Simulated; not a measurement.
**Molecular dynamics of C2H3NS**

The input (input.yaml):

```yaml
crystal:
  periodic: [false, false, false]
  atoms:
    - { symbol: "N", position_ang: [-1.098875, 1.067047, -0.29429] }
    - { symbol: C, position_ang: [0.070448, 0.700428, 0.08797] }
    - { symbol: C, position_ang: [0.583017, -0.698432, 0.129331] }
    - { symbol: S, position_ang: [-0.282715, -2.012711, -0.315087] }
    - { symbol: H, position_ang: [-1.622309, 0.203243, -0.570198] }
    - { symbol: H, position_ang: [0.784991, 1.482332, 0.424236] }
    - { symbol: H, position_ang: [1.626643, -0.810006, 0.492338] }
basis:
  gaussian: { orbitals: def2-SVP }
hamiltonian:
  xc: pbe
  dispersion: d4
md:
  timestep: 3.0
  n_steps: 40
  ensemble: nve
  temperature: 200.0
  initial_velocities: maxwell_boltzmann
  seed: 82211
scf:
  lower_state_search: "off"
```

Launched with:

```bash
$ dft run input.yaml --threads 1 --pin off --max-ram 2048MiB --backend cpu --events-out ev --progress --plain --runs-dir out
```

It starts from a relaxed structure.

Output, in part (step lines, the closing report, with atoms numbered from 0):

```
md step     0: t =     0.00 fs  T =   200.0 K  F+E_penalty+E_count = -14431.78524032 eV  E_kin = 0.129260 eV  conserved = -14431.65598032 eV  (19 SCF iters)
[... lines left out ...]
Total energy: -14420.09215397 eV, -529.9286123690 hartree
Atom 0 at    -1.483938     0.566700    -0.494010 Å, force    -3.282436    22.439646    -0.193338 eV/Å
Atom 1 at    -1.314856    -0.470834    -0.478254 Å, force     4.604822   -25.797388     0.155745 eV/Å
Atom 2 at     0.613652    -0.728677     0.188075 Å, force    -0.337769    -2.530904     0.002150 eV/Å
Atom 3 at    -0.336448    -2.108444    -0.340865 Å, force     1.094196     4.536296     0.753893 eV/Å
Atom 4 at    -2.163819     1.238923    -0.470165 Å, force    -2.268016     2.304331    -0.377784 eV/Å
Atom 5 at    24.589455    24.133185    10.115156 Å, force    -0.000294    -0.000258    -0.000121 eV/Å
Atom 6 at     1.565271    -0.182199     0.343491 Å, force     0.189498    -0.951723    -0.340545 eV/Å
Dipole moment:    -5.368828    -4.743857    -2.201920 e Å
```

The steps, from the saved trajectory:

```csv
time (fs),T (K),potential energy less start (eV),conserved less start (meV/atom)
0.0,200,0.000,0.00
3.0,126,0.061,1.88
6.0,36,0.123,2.40
9.0,56,0.103,1.47
12.0,118,0.064,1.50
15.0,131,0.052,1.11
18.0,102,0.073,1.40
21.0,69,0.101,2.30
24.0,81,0.089,1.75
27.0,137,0.051,1.48
30.0,138,0.052,1.72
33.0,71,0.095,1.72
36.0,47,0.124,3.55
39.0,110,0.077,2.70
42.0,140,0.048,1.30
45.0,91,0.104,4.78
48.0,75,0.113,4.68
51.0,101,0.084,2.82
54.0,119,0.102,7.02
57.0,152,0.075,6.25
60.0,133,0.074,4.39
63.0,54,0.185,12.96
66.0,96,0.169,14.55
69.0,199,0.067,9.49
72.0,148,0.248,30.65
75.0,188,0.360,50.33
78.0,301,0.258,46.10
81.0,180,0.603,84.26
84.0,708,0.911,177.13
87.0,192,1.266,180.07
90.0,1408,0.160,134.47
93.0,28386,6.804,3574.39
96.0,144024,6.861,14259.26
99.0,144253,6.106,14172.46
102.0,144455,6.172,14200.47
105.0,143611,6.517,14171.89
108.0,140773,8.539,14198.72
111.0,138607,10.003,14207.88
114.0,138509,10.096,14212.13
117.0,138031,10.103,14169.05
120.0,136641,11.693,14267.89
```

The run went to its last step. The conserved energy changed by up to 14000 meV per atom, so the integration failed: the time step of 3 fs is too long for the fastest motions that this run met, and the later frames carry no physical meaning.

Parted: C2–C3 1.49 → 2.06 Å, C2–H6 1.11 → 37.26 Å. Joined: C2–S4 2.77 → 1.91 Å. It ends as C2H2NS + H. Pairs count as bonded within 1.25 times the sum of covalent radii (0.12 Å more for H–H).

Last frame:

```xyz
7
Properties=species:S:1:pos:R:3
N -1.484 0.567 -0.494
C -1.315 -0.471 -0.478
C 0.614 -0.729 0.188
S -0.336 -2.108 -0.341
H -2.164 1.239 -0.470
H 24.590 24.133 10.115
H 1.565 -0.182 0.344
```

Time of the run: 44 s on 1 thread of Arm Neoverse V2 (shared host), peak memory 0.098 GiB.
